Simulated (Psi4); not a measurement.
# C4H− (SMILES [C-]#CC#C) at TPSSh/def2-SVPD, part 2 of 2

Psi4 1.11. Earlier steps stand in the parts before.

### 3 The distorted shape: energy and gradient at TPSSh/def2-SVPD

File c4h.xyz:

```xyz
5
C4H
C      0.678265    -2.445058     1.674034
C      0.399895    -1.439268     0.993134
C      0.097165    -0.343868     0.242684
C     -0.189405     0.636232    -0.418426
H     -0.530780     1.903020    -1.306880
```

File run_ase.py:

```python
import numpy as np
from ase.calculators.psi4 import Psi4
from ase.io import read

atoms = read('c4h.xyz')
calc = Psi4(atoms=atoms, method='tpssh', basis='def2-SVPD', memory='1600MB', num_threads=1, charge=-1, multiplicity=1, label='calc')
calc.psi4.set_options({'puream': True, 'e_convergence': 1e-09, 'd_convergence': 1e-08, 'scf_type': 'pk', 'dft_radial_points': 99, 'dft_spherical_points': 590})
atoms.calc = calc

forces = atoms.get_forces()
print(f'energy: {atoms.get_potential_energy():.6f} eV')
print('forces / eV A^-1')
print(np.round(forces, 5))
```

Launch:

```bash
$ python run_ase.py
```

calc.dat:

```text
gradient() will perform analytic gradient computation.

   => Loading Basis Set <=

    Name: DEF2-SVPD
    Role: ORBITAL
    Keyword: BASIS

         ---------------------------------------------------------
                                   SCF
                              RKS Reference
                        1 Threads,   1525 MiB Core
         ---------------------------------------------------------

  ==> Geometry <==

    Molecular point group: c1
    Full point group: C1

    Geometry (in Angstrom), charge = -1, multiplicity = 1:

       Center              X                  Y                   Z               Mass
    ------------   -----------------  -----------------  -----------------  -----------------
         C            0.447769020593    -1.604669087003     1.090861708573    12.000000000000
         C            0.169399020593    -0.598879087003     0.409961708573    12.000000000000
         C           -0.133330979407     0.496520912997    -0.340488291427    12.000000000000
         C           -0.419900979407     1.476620912997    -1.001598291427    12.000000000000
         H           -0.761275979407     2.743408912997    -1.890052291427     1.007825032230

  Running in c1 symmetry.

  Rotational constants: A =  10316.10983  B =      0.15201  C =      0.15201 [cm^-1]
  Rotational constants: A = 309269192.19037  B =   4557.05072  C =   4557.00373 [MHz]
  Nuclear repulsion =   69.099090421753957

  Charge       = -1
  Multiplicity = 1
  Electrons    = 26
  Nalpha       = 13
  Nbeta        = 13

  ==> Algorithm <==

  SCF Algorithm Type is PK.
  DIIS enabled.
  MOM disabled.
  Fractional occupation disabled.
  Guess Type is SAD.
  Energy threshold   = 1.00e-09
  Density threshold  = 1.00e-08
  Integral threshold = 1.00e-12

  ==> Primary Basis <==

  Basis Set: DEF2-SVPD
    Blend: DEF2-SVPD
    Number of shells: 36
    Number of basis functions: 88
    Number of Cartesian functions: 96
    Spherical Harmonics?: true
    Max angular momentum: 2

  ==> DFT Potential <==

   => LibXC <=

    Version 7.1.2

   => Composite Functional: TPSSH <=

    TPSSh Hyb-GGA Exchange-Correlation Functional

    Deriv               =              1
    GGA                 =           TRUE
    Meta                =           TRUE

    Exchange Hybrid     =           TRUE
    MP2 Hybrid          =          FALSE

   => Exchange Functionals <=

    0.9000   Tao, Perdew, Staroverov & Scuseria

   => Exact (HF) Exchange <=

    0.1000               HF

   => Correlation Functionals <=

    1.0000   Tao, Perdew, Staroverov & Scuseria

   => LibXC Density Thresholds  <==

    XC_HYB_MGGA_XC_TPSSH:  1.00E-15

   => Molecular Quadrature <=

    Radial Scheme          =       TREUTLER
    Pruning Scheme         =           NONE
    Nuclear Scheme         =       TREUTLER

    Blocking Scheme        =         OCTREE
    BS radius alpha        =              1
    Pruning alpha          =              1
    Radial Points          =             99
    Spherical Points       =            590
    Total Points           =         281143
    Total Blocks           =           2106
    Max Points             =            256
    Max Functions          =             87
    Weights Tolerance      =       1.00E-15

  ==> Integral Setup <==

  Using in-core PK algorithm.
   Calculation information:
      Number of atoms:                   5
      Number of AO shells:              36
      Number of primitives:             62
      Number of atomic orbitals:        96
      Number of basis functions:        88

      Integral cutoff                 1.00e-12
      Number of threads:                 1

  Performing in-core PK
  Using 15338972 doubles for integral storage.
  We computed 212297 shell quartets total.
  Whereas there are 222111 unique shell quartets.

  ==> DiskJK: Disk-Based J/K Matrices <==

    J tasked:                  Yes
    K tasked:                  Yes
    wK tasked:                  No
    Memory [MiB]:              457
    Schwarz Cutoff:          1E-12

  Cached 33.3% of DFT collocation blocks in 0.530 [GiB].

  Minimum eigenvalue in the overlap matrix is 2.8406169557E-05.
  Reciprocal condition number of the overlap matrix is 4.0717455973E-06.
    Using symmetric orthogonalization.

  ==> Pre-Iterations <==

  SCF Guess: Superposition of Atomic Densities via on-the-fly atomic UHF (no occupation information).

   -------------------------
    Irrep   Nso     Nmo
   -------------------------
     A         88      88
   -------------------------
    Total      88      88
   -------------------------

  ==> Iterations <==

                        Total Energy        Delta E     RMS |[F,P]|

   @RKS iter SAD:  -151.89652483462049   -1.51897e+02   0.00000e+00
   @RKS iter   1:  -152.25947690597440   -3.62952e-01   8.65354e-03 ADIIS/DIIS
   @RKS iter   2:  -145.92095889277647    6.33852e+00   2.65736e-02 ADIIS/DIIS
   @RKS iter   3:  -152.34565539525062   -6.42470e+00   8.01798e-03 ADIIS/DIIS
   @RKS iter   4:  -152.52527074338209   -1.79615e-01   5.97678e-03 ADIIS/DIIS
   @RKS iter   5:  -152.70266143415191   -1.77391e-01   8.99308e-04 ADIIS/DIIS
   @RKS iter   6:  -152.70259397290874    6.74612e-05   8.94682e-04 ADIIS/DIIS
   @RKS iter   7:  -152.70571705133113   -3.12308e-03   1.93390e-04 ADIIS/DIIS
   @RKS iter   8:  -152.70586752623811   -1.50475e-04   6.41366e-05 DIIS
   @RKS iter   9:  -152.70588481917716   -1.72929e-05   7.03448e-06 DIIS
   @RKS iter  10:  -152.70588509353888   -2.74362e-07   7.34812e-07 DIIS
   @RKS iter  11:  -152.70588509663071   -3.09183e-09   6.27462e-08 DIIS
   @RKS iter  12:  -152.70588509664694   -1.62288e-11   1.44477e-08 DIIS
   @RKS iter  13:  -152.70588509664810   -1.16529e-12   3.75367e-09 DIIS
  Energy and wave function converged.

  ==> Post-Iterations <==

   Electrons on quadrature grid:
      Ntotal   =   26.0000000389 ; deviation = 3.889e-08

    Orbital Energies [Eh]
    ---------------------

    Doubly Occupied:

       1A     -9.981288     2A     -9.972154     3A     -9.894605
       4A     -9.892424     5A     -0.565897     6A     -0.483160
       7A     -0.367359     8A     -0.246010     9A     -0.137771
      10A     -0.137766    11A     -0.037145    12A     -0.027156
      13A     -0.027142

    Virtual:

      14A      0.076198    15A      0.166724    16A      0.166814
      17A      0.185613    18A      0.236332    19A      0.285321
      20A      0.285495    21A      0.290557    22A      0.321803
      23A      0.367950    24A      0.368048    25A      0.383057
      26A      0.383059    27A      0.394219    28A      0.434185
      29A      0.434198    30A      0.451908    31A      0.451908
      32A      0.466785    33A      0.477183    34A      0.480178
      35A      0.480700    36A      0.529964    37A      0.560657
      38A      0.568338    39A      0.568338    40A      0.575314
      41A      0.575840    42A      0.710431    43A      0.712900
      44A      0.721809    45A      0.725083    46A      0.725313
      47A      0.776492    48A      0.787870    49A      0.790439
      50A      0.881876    51A      0.944324    52A      1.054276
      53A      1.092375    54A      1.123055    55A      1.123167
      56A      1.168694    57A      1.190646    58A      1.190744
      59A      1.242740    60A      1.242845    61A      1.298714
      62A      1.400616    63A      1.433549    64A      1.617761
      65A      1.688701    66A      1.690072    67A      1.781446
      68A      1.782925    69A      1.808575    70A      1.816048
      71A      1.816073    72A      1.950771    73A      1.950772
      74A      1.994093    75A      1.994798    76A      2.160115
      77A      2.160116    78A      2.199653    79A      2.290852
      80A      2.290852    81A      2.588602    82A      2.589258
      83A      2.622444    84A      2.893499    85A      3.233380
      86A      3.233886    87A      3.345501    88A      4.051808

    Final Occupation by Irrep:
              A
    DOCC [    13 ]
    NA   [    13 ]
    NB   [    13 ]

  @RKS Final Energy:  -152.70588509664810

   => Energetics <=

    Nuclear Repulsion Energy =             69.0990904217539565
    One-Electron Energy =                -346.4301877838398127
    Two-Electron Energy =                 144.4910637622504908
    DFT Exchange-Correlation Energy =     -19.8658514968127093
    Empirical Dispersion Energy =           0.0000000000000000
    VV10 Nonlocal Energy =                  0.0000000000000000
    Total Energy =                       -152.7058850966481032

Computation Completed

Properties will be evaluated at   0.000000,   0.000000,   0.000000 [a0]

Properties computed using the SCF density matrix

 Multipole Moments:

 ------------------------------------------------------------------------------------
     Multipole            Electronic (a.u.)      Nuclear  (a.u.)        Total (a.u.)
 ------------------------------------------------------------------------------------

 L = 1.  Multiply by 2.5417464519 to convert [e a0] to [Debye]
 Dipole X            :          0.2119813           -0.7136730           -0.5016917
 Dipole Y            :         -0.7448839            2.5718621            1.8269782
 Dipole Z            :          0.5183596           -1.7718663           -1.2535067
 Magnitude           :                                                    2.2717445

 ------------------------------------------------------------------------------------

	total time  =         23 seconds =       0.38 minutes

         ------------------------------------------------------------
                                   SCF GRAD
         ------------------------------------------------------------

  ==> Geometry <==

    Molecular point group: c1
    Full point group: C1

    Geometry (in Angstrom), charge = -1, multiplicity = 1:

       Center              X                  Y                   Z               Mass
    ------------   -----------------  -----------------  -----------------  -----------------
         C            0.447769020593    -1.604669087003     1.090861708573    12.000000000000
         C            0.169399020593    -0.598879087003     0.409961708573    12.000000000000
         C           -0.133330979407     0.496520912997    -0.340488291427    12.000000000000
         C           -0.419900979407     1.476620912997    -1.001598291427    12.000000000000
         H           -0.761275979407     2.743408912997    -1.890052291427     1.007825032230

  Nuclear repulsion =   69.099090421753957

  ==> Basis Set <==

  Basis Set: DEF2-SVPD
    Blend: DEF2-SVPD
    Number of shells: 36
    Number of basis functions: 88
    Number of Cartesian functions: 96
    Spherical Harmonics?: true
    Max angular momentum: 2

  ==> DirectJKGrad: Integral-Direct SCF Gradients <==

    Gradient:                    1
    J tasked:                  Yes
    K tasked:                  Yes
    wK tasked:                  No
    Integrals threads:           1
    Schwarz Cutoff:          1E-12

  ==> DFT Potential <==

   => LibXC <=

    Version 7.1.2

   => Composite Functional: TPSSH <=

    TPSSh Hyb-GGA Exchange-Correlation Functional

    Deriv               =              1
    GGA                 =           TRUE
    Meta                =           TRUE

    Exchange Hybrid     =           TRUE
    MP2 Hybrid          =          FALSE

   => Exchange Functionals <=

    0.9000   Tao, Perdew, Staroverov & Scuseria

   => Exact (HF) Exchange <=

    0.1000               HF

   => Correlation Functionals <=

    1.0000   Tao, Perdew, Staroverov & Scuseria

   => LibXC Density Thresholds  <==

    XC_HYB_MGGA_XC_TPSSH:  1.00E-15

   => Molecular Quadrature <=

    Radial Scheme          =       TREUTLER
    Pruning Scheme         =           NONE
    Nuclear Scheme         =       TREUTLER

    Blocking Scheme        =         OCTREE
    BS radius alpha        =              1
    Pruning alpha          =              1
    Radial Points          =             99
    Spherical Points       =            590
    Total Points           =         281143
    Total Blocks           =           2106
    Max Points             =            256
    Max Functions          =             87
    Weights Tolerance      =       1.00E-15

  -Total Gradient:
     Atom            X                  Y                   Z
    ------   -----------------  -----------------  -----------------
       1       -0.005304737438     0.018798905914    -0.012761769231
       2        0.003509666632    -0.013077365429     0.008915811634
       3       -0.006887694256     0.024043228580    -0.015988036920
       4        0.033212394626    -0.119863161288     0.082798978101
       5       -0.024530124354     0.090098787930    -0.062965329979

	total time  =          3 seconds =       0.05 minutes
```

On the terminal:

```text
energy: -4155.338788 eV
forces / eV A^-1
[[ 0.27278 -0.96668  0.65624]
 [-0.18047  0.67247 -0.45847]
 [ 0.35418 -1.23635  0.82214]
 [-1.70785  6.16361 -4.25769]
 [ 1.26139 -4.63307  3.23781]]
```

It took 27 s on 1 thread of Intel Xeon 6975P-C (Granite Rapids), shared host; peak memory 0.89 GiB.

### 4 What came out

The summary covers parts 1 to 2.

At TPSSh/def2-SVPD:

| quantity | value |
| --- | --- |
| first shape: total energy | -152.79119 Eh |
| first shape: HOMO energy | -0.71 eV |
| first shape: LUMO energy | 4.46 eV |
| first shape: HOMO–LUMO gap (to an unbound level, set by the basis) | 5.17 eV |
| distorted shape: total energy | -152.70589 Eh |
| distorted shape: HOMO energy | -0.74 eV |
| distorted shape: LUMO energy | 2.07 eV |
| distorted shape: HOMO–LUMO gap (to an unbound level, set by the basis) | 2.81 eV |
| distorted shape: largest force on an atom | 7.683 eV/Å |
| energy change with the C4–H5 bond stretched from 1.056 to 1.584 Å | 2.321 eV |

In words: With the C4–H5 bond stretched from 1.056 to 1.584 Å the energy rises by 2.32 eV (224 kJ/mol). The first shape isn't relaxed at this level, so the change isn't measured from a minimum.
